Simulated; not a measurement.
in.yaml

```yaml
crystal:
  periodic: [false, false, false]
  atoms:
    - {symbol: N, position_ang: [0.000000, 0.000000, 0.000000]}
    - {symbol: C, position_ang: [0.000000, 0.000000, 4.633000]}
basis:
  gaussian: {orbitals: cc-pVDZ}
magnetization: {spin_polarized: false, initial_magnetization: 3}
correlation: {method: ccsdt, electrons: outside_noble_gas}
```

```sh
$ dft run in.yaml --threads 1 --pin off --events-out ev --progress --plain --max-ram 2393MiB
```

The program prints:

```
438 factors; integrals over basis functions are off by at most 7.3e-8 eV
mean field evaluation 1: about -2492.0018 eV, gradient 2.3e1 eV
mean field evaluation 2: about -2492.0018 eV, gradient 2.3e1 eV
mean field evaluation 4: about -2449.9144 eV, gradient 5.7e1 eV
mean field evaluation 8: about -2501.5630 eV, gradient 3.5e-1 eV
mean field evaluation 16: about -2501.5639 eV, gradient 1.2e-1 eV
mean field evaluation 32: about -2501.5650 eV, gradient 1.9e-9 eV
mean field evaluation 64: about -2503.0235 eV, gradient 2.3e-2 eV
mean field evaluation 96: about -2503.0240 eV, gradient 6.4e-5 eV
mean field evaluation 128: about -2503.0239 eV, gradient 1.1e-3 eV
mean field evaluation 160: about -2503.0217 eV, gradient 5.4e-1 eV
...
mean field -2503.02395292 eV, -91.9844336592 hartree, gradient 4.4e-10 eV, S^2 3.750000; 23 other end points of the search recorded, 0 dependent functions left out
...
determinant -2503.02395292 eV, -91.9844336592 hartree, with singles and doubles -2508.23655758 eV, -92.1759933474 hartree
determinant -2503.02347112 eV, -91.9844159536 hartree, with singles and doubles -2508.23640529 eV, -92.1759877506 hartree
determinant -2501.56919432 eV, -91.9309722669 hartree, with singles and doubles -2506.79923197 eV, -92.1231726055 hartree
determinant -2501.56501235 eV, -91.9308185821 hartree, with singles and doubles -2506.81009278 eV, -92.1235717326 hartree
determinant -2501.56370088 eV, -91.9307703867 hartree, with singles and doubles -2506.80929702 eV, -92.1235424890 hartree
determinant -2501.56177729 eV, -91.9306996960 hartree, with singles and doubles -2506.82171356 eV, -92.1239987886 hartree
determinant -2501.56176163 eV, -91.9306991204 hartree, with singles and doubles -2506.82167396 eV, -92.1239973334 hartree
determinant -2501.56032510 eV, -91.9306463290 hartree, with singles and doubles -2506.81763065 eV, -92.1238487445 hartree
determinant -2501.55929292 eV, -91.9306083971 hartree, with singles and doubles -2506.82057580 eV, -92.1239569767 hartree
determinant -2501.55927701 eV, -91.9306078123 hartree, with singles and doubles -2506.82054069 eV, -92.1239556865 hartree
determinant -2501.55792107 eV, -91.9305579826 hartree, with singles and doubles -2506.81365786 eV, -92.1237027469 hartree
determinant -2501.55674841 eV, -91.9305148881 hartree, with singles and doubles -2506.81314917 eV, -92.1236840532 hartree
determinant -2501.55294769 eV, -91.9303752142 hartree, with singles and doubles -2506.81688205 eV, -92.1238212339 hartree
determinant -2497.67519310 eV, -91.7878703612 hartree, with singles and doubles -2506.85360018 eV, -92.1251706002 hartree
determinant -2503.02395292 eV, -91.9844336592 hartree, with singles and doubles -2508.24145161 eV, -92.1761731994 hartree
determinant -2503.02347112 eV, -91.9844159536 hartree, with singles and doubles -2508.24112687 eV, -92.1761612655 hartree
determinant -2497.67519310 eV, -91.7878703612 hartree, with singles and doubles -2509.53256879 eV, -92.2236208809 hartree
unrestricted determinant -2504.90652291 eV, -92.0536168304 hartree, S^2 4.7659
2 core orbitals not correlated: weight in the atoms' cores, before any rotation towards them, 1.000 or more for the frozen orbitals, at most 0.000 for the correlated occupied ones
reference -2497.67519310 eV, -91.7878703612 hartree; 6, 3 occupied and 20, 23 virtual orbitals, 438 factors
second order -10.11126249 eV of doubles, -0.19436071 eV of singles
...
the amplitudes didn't converge, or were refused; trying again from first-order amplitudes
...
cycle  74  -12.27716880 eV  change    6.2e-8 eV  update   8.1e-7
cycle  75  -12.27717046 eV  change   -1.7e-6 eV  update   6.2e-7
cycle  76  -12.27717245 eV  change   -2.0e-6 eV  update   4.9e-7
cycle  77  -12.27717244 eV  change    3.4e-9 eV  update   3.9e-7
cycle  78  -12.27717299 eV  change   -5.4e-7 eV  update   1.9e-7
cycle  79  -12.27717347 eV  change   -4.8e-7 eV  update   1.2e-7
cycle  80  -12.27717375 eV  change   -2.8e-7 eV  update   8.5e-8
cycle  81  -12.27717375 eV  change    1.8e-9 eV  update   6.6e-8
cycle  82  -12.27717382 eV  change   -7.0e-8 eV  update   5.7e-8
cycle  83  -12.27717371 eV  change    1.0e-7 eV  update   4.7e-8
WARN: these amplitudes may be one of several solutions (largest doubles amplitude 1.93, level shift 14.79 eV)
Total energy: -2509.95236681 eV, -92.2390481735 hartree
```

The T1 diagnostic is 0.341, too large for the energy to be relied on.

Ran on 1 thread of Intel Xeon Platinum 8375C, shared host: 47 s wall, 0.16 GiB peak host memory.
